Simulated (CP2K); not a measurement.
**C2H3F3 (1,1,2-trifluoroethane) at SVWN5/def2-SVP**

Aim: the vertical singlet–triplet gap of C2H3F3 (1,1,2-trifluoroethane) at SVWN5/def2-SVP, from 2 runs. 

The calculation is run with CP2K 2026.2.

2 further runs of the same task are left out: 1 that didn't finish, 1 set aside as unsound or not needed.

**1. The system as given**

C2H3F3: 8 atoms, total charge 0, spin state singlet. As SMILES, `FCC(F)F`. The coordinates come from a PBE0-D4/def2-TZVP relaxation. This is one conformer, not always the lowest.

Bond lengths: F1–C2 1.372 Å, C2–C3 1.509 Å, C3–F4 1.352 Å, C3–F5 1.356 Å, C2–H6 1.093 Å, C2–H7 1.093 Å, C3–H8 1.095 Å. Some angles: F1–C2–C3 109.3°, C2–C3–F4 110.4°, C2–C3–F5 108.3°, F4–C3–F5 107.9°, F1–C2–H6 109.4°, F1–C2–H7 109.2°, C3–C2–H6 109.5°, C3–C2–H7 109.4°, C2–C3–H8 113.0°, F4–C3–H8 108.2°.

**2. The energy at SVWN5/def2-SVP**

Contents of run.inp:

```
&GLOBAL
  PROJECT_NAME run
  RUN_TYPE ENERGY
  PRINT_LEVEL MEDIUM
&END GLOBAL

&FORCE_EVAL
  METHOD QUICKSTEP
  &DFT
    BASIS_SET_FILE_NAME ./def2_svp.basis
    POTENTIAL_FILE_NAME POTENTIAL
    ! Quickstep
    &QS
      METHOD GAPW
      EPS_DEFAULT 1.0E-10
    &END QS
    &MGRID
      CUTOFF 280
      REL_CUTOFF 50
      NGRIDS 4
    &END MGRID
    &POISSON
      PERIODIC NONE
      POISSON_SOLVER MULTIPOLE
    &END POISSON
    ! SCF settings
    &SCF
      SCF_GUESS ATOMIC
      EPS_SCF 1.0E-07
      MAX_SCF 40
      &OT
        MINIMIZER CG
        PRECONDITIONER FULL_SINGLE_INVERSE
      &END OT
      &OUTER_SCF
        EPS_SCF 1.0E-07
        MAX_SCF 10
      &END OUTER_SCF
    &END SCF
    ! functional
    &XC
      &XC_FUNCTIONAL
        &LDA_X
        &END LDA_X
        &LDA_C_VWN
        &END LDA_C_VWN
      &END XC_FUNCTIONAL
    &END XC
    ! extra output
    &PRINT
      &MOMENTS
        PERIODIC F
        REFERENCE COM
        MAX_MOMENT 1
      &END MOMENTS
      &MO_CUBES
        NLUMO 3
        NHOMO -1
        WRITE_CUBE F
      &END MO_CUBES
      &LOWDIN ON
      &END LOWDIN
      &HIRSHFELD OFF
      &END HIRSHFELD
    &END PRINT
  &END DFT
  ! structure
  &SUBSYS
    ! vacuum box
    &CELL
      ABC 9.2 9.5 9.7
      PERIODIC NONE
    &END CELL
    &COORD
      UNIT bohr
      F     -2.1595790    -1.2869035     2.1979405
      C     -0.3556465     0.3686856     1.3451071
      C      0.3267336    -0.2879943    -1.3441622
      F      1.5575123    -2.5242962    -1.4295778
      F      1.9118359     1.5185839    -2.2340342
      H      1.3260208     0.2246884     2.5369573
      H     -1.1121038     2.2894032     1.4121923
      H     -1.3205406    -0.4100706    -2.5898697
    &END COORD
    &TOPOLOGY
      &CENTER_COORDINATES
      &END CENTER_COORDINATES
    &END TOPOLOGY
    &KIND F
      BASIS_SET def2-SVP
      POTENTIAL ALL
      LEBEDEV_GRID 194
      RADIAL_GRID 100
    &END KIND
    &KIND C
      BASIS_SET def2-SVP
      POTENTIAL ALL
      LEBEDEV_GRID 194
      RADIAL_GRID 100
    &END KIND
    &KIND H
      BASIS_SET def2-SVP
      POTENTIAL ALL
      LEBEDEV_GRID 194
      RADIAL_GRID 100
    &END KIND
  &END SUBSYS
&END FORCE_EVAL
```

Launch:

```sh
$ OMP_NUM_THREADS=1 cp2k.psmp -i run.inp > run.out 2>&1
```

What it wrote:

```text
CP2K| version string:                                       CP2K version 2026.2
 CP2K| Input file name                                                   run.inp

 GLOBAL| Basis set file name                                    ./def2_svp.basis
 GLOBAL| Potential file name                                           POTENTIAL
 GLOBAL| Coordinate file name                                      __STD_INPUT__
 GLOBAL| Method name                                                        CP2K
 GLOBAL| Project name                                                        run
 GLOBAL| Run type                                                         ENERGY
 GLOBAL| FFT library                                                       FFTW3
 GLOBAL| Diagonalization library                                       ScaLAPACK
 GLOBAL| Global print level                                               MEDIUM
 GLOBAL| Total number of message passing processes                             1
 GLOBAL| Number of threads for this process                                    1
 GLOBAL| CPU model name                                                  UNKNOWN

 CELL| Volume [angstrom^3]:                                           847.780000
 CELL| Vector a [angstrom]:       9.200     0.000     0.000   |a| =     9.200000
 CELL| Vector b [angstrom]:       0.000     9.500     0.000   |b| =     9.500000
 CELL| Vector c [angstrom]:       0.000     0.000     9.700   |c| =     9.700000
 CELL| Angle (b,c), alpha [degree]:                                    90.000000
 CELL| Angle (a,c), beta  [degree]:                                    90.000000
 CELL| Angle (a,b), gamma [degree]:                                    90.000000
 CELL| Numerically orthorhombic:                                             YES
 CELL| Periodicity                                                          NONE

 GENERATE|  Preliminary Number of Bonds generated:                             0
 GENERATE|  Achieved consistency in connectivity generation.

 PW_GRID| Information for grid number                                          1
 PW_GRID| Cutoff [a.u.]                                                     33.8
 PW_GRID| spherical cutoff:                                                   NO
 PW_GRID|   Bounds   1              0      49                Points:          50
 PW_GRID|   Bounds   2              0      49                Points:          50
 PW_GRID|   Bounds   3              0      49                Points:          50
 PW_GRID| Volume element (a.u.^3)  0.4577E-01     Volume (a.u.^3)      5721.1031
 PW_GRID| Grid span                                                    HALFSPACE

 DFT| Spin restricted Kohn-Sham (RKS) calculation                            RKS
 DFT| Multiplicity                                                             1
 DFT| Number of spin states                                                    1
 DFT| Charge                                                                   0
 DFT| Self-interaction correction (SIC)                                       NO
 DFT| Cutoffs: density                                              1.000000E-10
 DFT|          gradient                                             1.000000E-10
 DFT|          tau                                                  1.000000E-10
 DFT|          cutoff_smoothing_range                               0.000000E+00
 DFT| XC density smoothing                                                  NONE
 DFT| XC derivatives                                                          PW

 FUNCTIONAL| LDA_X:
 FUNCTIONAL| {scale=1.000, spin-unpolarized}
 FUNCTIONAL| LDA_C_VWN:
 FUNCTIONAL| {scale=1.000, spin-unpolarized}

 QS| Method:                                                                GAPW
 QS| Density plane wave grid type                        NON-SPHERICAL FULLSPACE
 QS| Number of grid levels:                                                    4
 QS| Density cutoff [a.u.]:                                                140.0
 QS| Multi grid cutoff [a.u.]: 1) grid level                               140.0
 QS|                           2) grid level                                46.7
 QS|                           3) grid level                                15.6
 QS|                           4) grid level                                 5.2
 QS| Grid level progression factor:                                          3.0
 QS| Relative density cutoff [a.u.]:                                        25.0
 QS| Interaction thresholds: eps_pgf_orb:                                1.0E-05
 QS|                         eps_filter_matrix:                          0.0E+00
 QS|                         eps_core_charge:                            1.0E-12
 QS|                         eps_rho_gspace:                             1.0E-10
 QS|                         eps_rho_rspace:                             1.0E-10
 QS|                         eps_gvg_rspace:                             1.0E-05
 QS|                         eps_ppl:                                    1.0E-02
 QS|                         eps_ppnl:                                   1.0E-07
 QS| GAPW|      One center basis from orbital basis primitives
 QS| GAPW|                   eps_fit:                                    1.0E-04
 QS| GAPW|                   eps_iso:                                    1.0E-12
 QS| GAPW|                   eps_svd:                                    1.0E-08
 QS| GAPW|                   eps_cpc:                                    1.0E-10
 QS| GAPW|   atom-r-grid: quadrature:                                     GC_LOG
 QS| GAPW|      atom-s-grid:  max l :                                          4
[... 197 lines left out ...]
  Decoupling Energy:                                               0.0027702165
[... 9 lines left out ...]
  Decoupling Energy:                                               0.0017192212
[... 9 lines left out ...]
  Decoupling Energy:                                               0.0000797549
[... 9 lines left out ...]
  Decoupling Energy:                                               0.0002935281
[... 9 lines left out ...]
  Decoupling Energy:                                               0.0000700711
[... 9 lines left out ...]
  Decoupling Energy:                                               0.0001654883
[... 9 lines left out ...]
  Decoupling Energy:                                               0.0003213385
[... 9 lines left out ...]
  Decoupling Energy:                                               0.0002605552
[... 9 lines left out ...]
  Decoupling Energy:                                               0.0002142052
[... 9 lines left out ...]
  Decoupling Energy:                                               0.0001600741
[... 9 lines left out ...]
  Decoupling Energy:                                               0.0001636290
[... 9 lines left out ...]
  Decoupling Energy:                                               0.0001725523
[... 9 lines left out ...]
  Decoupling Energy:                                               0.0001733953
[... 9 lines left out ...]
  Decoupling Energy:                                               0.0001733923
[... 9 lines left out ...]
  Decoupling Energy:                                               0.0001733905
[... 9 lines left out ...]
  Decoupling Energy:                                               0.0001730971
[... 22 lines left out ...]
  Total energy:                                              -374.63026964457094
[... 19 lines left out ...]
  Decoupling Energy:                                               0.0001731569
[... 9 lines left out ...]
  Decoupling Energy:                                               0.0001735594
[... 9 lines left out ...]
  Decoupling Energy:                                               0.0001733173
[... 9 lines left out ...]
  Decoupling Energy:                                               0.0001729617
[... 9 lines left out ...]
  Decoupling Energy:                                               0.0001729791
[... 9 lines left out ...]
  Decoupling Energy:                                               0.0001731162
[... 9 lines left out ...]
  Decoupling Energy:                                               0.0001731336
[... 9 lines left out ...]
  Decoupling Energy:                                               0.0001731101
[... 9 lines left out ...]
  Decoupling Energy:                                               0.0001730926
[... 9 lines left out ...]
  Decoupling Energy:                                               0.0001730832
[... 9 lines left out ...]
  Decoupling Energy:                                               0.0001730834
[... 9 lines left out ...]
  Decoupling Energy:                                               0.0001730880
[... 9 lines left out ...]
  Decoupling Energy:                                               0.0001730907
[... 9 lines left out ...]
  Decoupling Energy:                                               0.0001730935
[... 9 lines left out ...]
  Decoupling Energy:                                               0.0001730932
[... 9 lines left out ...]
  Decoupling Energy:                                               0.0001730926
[... 22 lines left out ...]
  Total energy:                                              -374.63062539330161
[... 19 lines left out ...]
  Decoupling Energy:                                               0.0001730924
     2 OT CG       0.76E-02    0.5     0.00000018      -374.6306253933  3.98E-12
  Decoupling Energy:                                               0.0001730924
     - OT LS       0.20E-02    0.3                     -374.6306253933
  Decoupling Energy:                                               0.0001730924
     3 OT CG       0.20E-02    0.5     0.00000013      -374.6306253933  7.96E-13
  Decoupling Energy:                                               0.0001730924
     - OT LS       0.81E-02    0.3                     -374.6306253933
  Decoupling Energy:                                               0.0001730924
     4 OT CG       0.81E-02    0.5     0.00000008      -374.6306253933 -3.41E-13

  *** SCF run converged in     4 steps ***

  Electronic density on regular grids:        -29.1720790639       12.8279209361
  Core density on regular grids:               42.0000000000        0.0000000000
  Hard and soft densities (Lebedev):          -58.0886190152      -45.2606124114
  Total Rho_soft + Rho1_hard - Rho1_soft      -42.0000856677
  Total charge density (r-space):              -0.0000856677
  Total Rho_soft + Rho0_soft (g-space):        -0.0000857672

  Overlap energy of the core charge distribution:               0.00000251426514
  Self energy of the core charge distribution:               -376.14708416910514
  Core Hamiltonian energy:                                    -27.04044880487397
  Hartree energy:                                              84.32448458222872
  Exchange-correlation energy:                                -14.98789120880063

  GAPW| Exc from hard and soft atomic rho1:                   -25.68684163943038
  GAPW| local Eh = 1 center integrals:                        -15.09284666758152

  Total energy:                                              -374.63062539329781

  outer SCF iter =    3 RMS gradient =   0.83E-07 energy =       -374.6306253933
  outer SCF loop converged in   3 iterations or  165 steps

 !-----------------------------------------------------------------------------!
                     Mulliken Population Analysis

 #  Atom  Element  Kind  Atomic population                           Net charge
       1     F        1          9.220663                             -0.220663
       2     C        2          5.876277                              0.123723
       3     C        2          5.758027                              0.241973
[... 4 lines of this table left out ...]
       8     H        3          0.944444                              0.055556
 # Total charge                             42.000000                 -0.000000

 !-----------------------------------------------------------------------------!

 LOWDIN POPULATION ANALYSIS

 #  Atom  Element  Kind  Atomic population                           Net charge
       1     F        1          9.101839                             -0.101839
       2     C        2          5.963114                              0.036886
       3     C        2          5.898093                              0.101907
[... 4 lines of this table left out ...]
       8     H        3          0.980591                              0.019409
 # Total charge                             42.000000                  0.000000

 ELECTRIC/MAGNETIC MOMENTS
  Reference Point [Bohr]              9.09529726      8.61213746      8.87673193
  Charges
    Electronic=    -42.00000000    Core=    42.00000000    Total=    -0.00000000
  Dipoles are based on the traditional operator.
  Dipole moment [Debye]
    X= -0.5029424E+00 Y=  0.1244775E+01 Z=  0.1796591E+00  Total=      1.3545085

  Eigenvalues of the occupied subspace spin            1
 ---------------------------------------------
     -24.10877777    -24.10521153    -24.08947864     -9.94036524
      -9.87059228     -1.13772013     -1.08270297     -1.07278389
      -0.69157013     -0.58774734     -0.51485139     -0.50721871
      -0.48811190     -0.45124698     -0.43671281     -0.37792377
      -0.36670632     -0.34828810     -0.33673268     -0.30426832
      -0.28461154
 Fermi Energy [eV] :   -7.744674

  Using OT eigensolver for additional unoccupied orbitals spin            1
  Lowest Eigenvalues of the unoccupied subspace spin            1
 -----------------------------------------------------
 OT| Eigensolver reached convergence in 67 iterations
       0.02186574      0.04778962      0.05998079

 HOMO - LUMO gap [eV] :    8.339671

 ENERGY| Total FORCE_EVAL ( QS ) energy [hartree]           -374.630625393297805

 MEMORY| Estimated peak process memory [MiB]                                 469

 -------------------------------------------------------------------------------
 ----                             MULTIGRID INFO                            ----
 -------------------------------------------------------------------------------
 count for grid        1:           3216          cutoff [a.u.]          140.00
 count for grid        2:            924          cutoff [a.u.]           46.67
 count for grid        3:            266          cutoff [a.u.]           15.56
 count for grid        4:             12          cutoff [a.u.]            5.19
 total gridlevel count  :           4418

 -------------------------------------------------------------------------------
 -                                                                             -
 -                                T I M I N G                                  -
 -                                                                             -
 -------------------------------------------------------------------------------
 SUBROUTINE                       CALLS  ASD         SELF TIME        TOTAL TIME
                                MAXIMUM       AVERAGE  MAXIMUM  AVERAGE  MAXIMUM
 CP2K                                 1  1.0    0.013    0.013   65.390   65.390
 qs_energies                          1  2.0    0.000    0.000   65.130   65.130
 scf_env_do_scf                       1  3.0    0.000    0.000   64.675   64.675
 scf_env_do_scf_inner_loop          165  4.0    0.015    0.015   63.502   63.502
 qs_ks_update_qs_env                168  5.0    0.001    0.001   49.585   49.585
 rebuild_ks_matrix                  165  6.0    0.000    0.000   49.574   49.574
 qs_ks_build_kohn_sham_matrix       165  7.0    0.024    0.024   49.574   49.574
 xc_functional_eval                5610 10.1    0.017    0.017   25.801   25.801
 libxc_lda_eval                    5610 11.1   25.772   25.772   25.784   25.784
 fft_wrap_pw1pw2                   1415  9.0    0.020    0.020   21.162   21.162
 fft_wrap_pw1pw2_140                665 10.0    0.139    0.139   19.735   19.735
 qs_vxc_create                      165  8.0    0.003    0.003   18.524   18.524
 xc_rho_set_and_dset_create         165 10.0    0.010    0.010   18.004   18.004
 qs_rho_update_rho_low              166  5.0    0.002    0.002   14.292   14.292
 calculate_rho_elec                 166  6.0    0.479    0.479   14.179   14.179
 -------------------------------------------------------------------------------

 -------------------------------------------------------------------------------
```

Run time: 66 s. Hardware: 1 thread of Arm Neoverse V1, shared host; peak memory 0.46 GiB.

(Continued in part 2 of 2.)
